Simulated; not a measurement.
A first try at a composite energy at a relaxed geometry of AlH₅SSi, SMILES [AlH2][S][SiH3], using the DFT code, driven from Python.

Script `composite_alh5ssi.py`:
```python
'''A composite energy for AlH5SSi: DFT geometry, MP2 basis limit, coupled-cluster correction.'''

import itertools

import dft as az
from ase.data import atomic_numbers, covalent_radii
import numpy as np

config = {
    'basis': 'def2-SVP',
    'functional': 'b3lyp',
}

GEOMETRY = '''
Al   -0.71600    1.06290   -1.17660
S     0.27550   -0.90490   -1.30840
Si    0.57810   -0.95600    0.79950
H    -2.26780    1.18420   -0.95340
H     0.08820    2.44770   -1.31350
H     1.31590   -2.18380    1.16070
H    -0.65200   -0.91790    1.52360
H     1.47020    0.21080    1.21220
'''

mol = az.Crystal.molecule()
for line in GEOMETRY.strip().splitlines():
    symbol, *xyz = line.split()
    mol = mol.atom(symbol, [float(v) for v in xyz])

job = (
    mol.calculation()
    .basis(gaussian=config['basis'])
    .functional(config['functional'])
    .spin('collinear', total=3)
)
symbols = [site.symbol for site in mol.cartesian_sites]
start = np.array([site.position_ang for site in mol.cartesian_sites], dtype=float)
report = job.relax(force_tolerance=0.01, max_steps=30).run().report
end = np.array(report['positions_ang'])
# pairs closer than 1.2 times the sum of covalent radii, before or after
radius = [covalent_radii[atomic_numbers[s]] for s in symbols]
span = lambda where, i, j: np.linalg.norm(where[i] - where[j])
bonded = [(i, j) for i, j in itertools.combinations(range(len(symbols)), 2) if min(span(start, i, j), span(end, i, j)) < 1.2 * (radius[i] + radius[j])]
print('pair        before    after (A)')
for i, j in bonded:
    print(f'{symbols[i]}{i}-{symbols[j]}{j}'.ljust(10), f'{span(start, i, j):8.4f} {span(end, i, j):8.4f}')

minimum = az.Crystal.molecule()
for symbol, place in zip(symbols, end):
    minimum = minimum.atom(symbol, place.tolist())
at_minimum = minimum.calculation().spin('collinear', total=3)
# MP2 extrapolated to the basis limit, plus the small-basis difference CCSD(T) - MP2
level = lambda method, basis: at_minimum.basis(gaussian=basis).correlation(method).run().report
small, large, cluster = level('mp2', 'cc-pVDZ'), level('mp2', 'cc-pVTZ'), level('ccsd_t', 'cc-pVDZ')
corr = lambda each: (each['free_energy_ev'] - each['reference_energy_ev']) / 27.211386246
mp2_limit = (27 * corr(large) - 8 * corr(small)) / 19
pieces = {'HF / cc-pVTZ': large['reference_energy_ev'] / 27.211386246, 'MP2 correlation, DZ-TZ limit': mp2_limit, 'CCSD(T) - MP2 / cc-pVDZ': corr(cluster) - corr(small)}
for name, value in pieces.items():
    print(f'{name:32s} {value:14.6f} Ha')
print(f'{"sum":32s} {sum(pieces.values()):14.6f} Ha')
print('T1 diagnostic', round(cluster['correlation']['coupled_cluster']['t1_diagnostic'], 4))
```

```console
$ python composite_alh5ssi.py
Traceback (most recent call last):
  File "composite_alh5ssi.py", line 38, in <module>
    report = job.relax(force_tolerance=0.01, max_steps=30).run().report
             ~~~~~~~~~~~~~~~~~~~~~~~~~~~~~~~~~~~~~~~~~~~~~~~~~^^
  ...
dft.GaussianBasisError: a molecule whose nuclei and cores have a total charge of 48 cannot have a net charge of 0 together with 3 unpaired electrons
$ echo $?
1
```
(Library frames cut from the traceback.)

Why does it end like this?

The fault: the count of unpaired electrons doesn't fit the count of electrons. The change:

```diff
--- before
+++ after
@@ -33,3 +33,2 @@
     .functional(config['functional'])
-    .spin('collinear', total=3)
 )
@@ -37,3 +36,3 @@
 start = np.array([site.position_ang for site in mol.cartesian_sites], dtype=float)
-report = job.relax(force_tolerance=0.01, max_steps=30).run().report
+report = job.relax(force_tolerance=0.01, max_steps=100).run().report
 end = np.array(report['positions_ang'])
@@ -50,3 +49,3 @@
     minimum = minimum.atom(symbol, place.tolist())
-at_minimum = minimum.calculation().spin('collinear', total=3)
+at_minimum = minimum.calculation()
 # MP2 extrapolated to the basis limit, plus the small-basis difference CCSD(T) - MP2
```

With that change:

`python composite_alh5ssi.py` gives:
```text
pair        before    after (A)
Al0-S1       2.2074   2.1949
Al0-H3       1.5725   1.5818
Al0-H4       1.6072   1.5782
S1-Si2       2.1301   2.1689
Si2-H5       1.4773   1.4886
Si2-H6       1.4279   1.4905
Si2-H7       1.5256   1.4912
HF / cc-pVTZ                        -931.391833 Ha
MP2 correlation, DZ-TZ limit          -0.418780 Ha
CCSD(T) - MP2 / cc-pVDZ               -0.060684 Ha
sum                                 -931.871297 Ha
T1 diagnostic 0.0122
```

What to keep in mind:
- Total energies depend on the basis set; only differences at equal settings carry meaning.
- The sum leaves out core correlation, relativity, the Hartree-Fock basis error and zero-point energy; a DZ-TZ extrapolation is rough.
- b3lyp holds the VWN-RPA fit, as in Gaussian; the form of ORCA and Turbomole is b3lyp5.
- Inner cores stay frozen, so this is valence correlation.
- For Al to Cl the sets with a tight d function, cc-pV(X+d)Z, are usual.
- An extrapolation from small basis sets is rough.
- Hardware and time: 77 s on 1 thread of Arm Neoverse V2, on a shared host, peak memory 0.38 GiB.

(A comment or docstring line of the script was reworded after the run, the code is as it ran.)
